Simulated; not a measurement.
Input for the program: R-PBE/def2-TZVPPD on CH2O (SMILES C=O) with ghost functions. Files ending in .json are basis or fitting sets from the Basis Set Exchange.

Input:
```yaml
crystal:
  periodic: [false, false, false]
  atoms:
    - {symbol: C, position_ang: [-0.35073975, -0.50688680, 0.04175197]}
    - {symbol: O, position_ang: [0.32918566, 0.24201725, -0.60192827]}
    - {symbol: H, position_ang: [-1.40291903, -0.27408985, 0.29596654]}
    - {symbol: H, position_ang: [0.03506060, -1.47353629, 0.41948259]}
basis:
  gaussian:
    orbitals: def2-TZVPPD.json
    ghost_atoms:
      - {symbol: H, position_ang: [0.13517481, 0.37666491, 2.95771758]}
      - {symbol: H, position_ang: [-0.30582882, -0.11931507, 3.29485002]}
hamiltonian:
  xc: {name: PBE}
scf: {lower_state_search: off}
```

**Question.** What total energy does the run end on?

**Answer.** -114.4209 hartree.
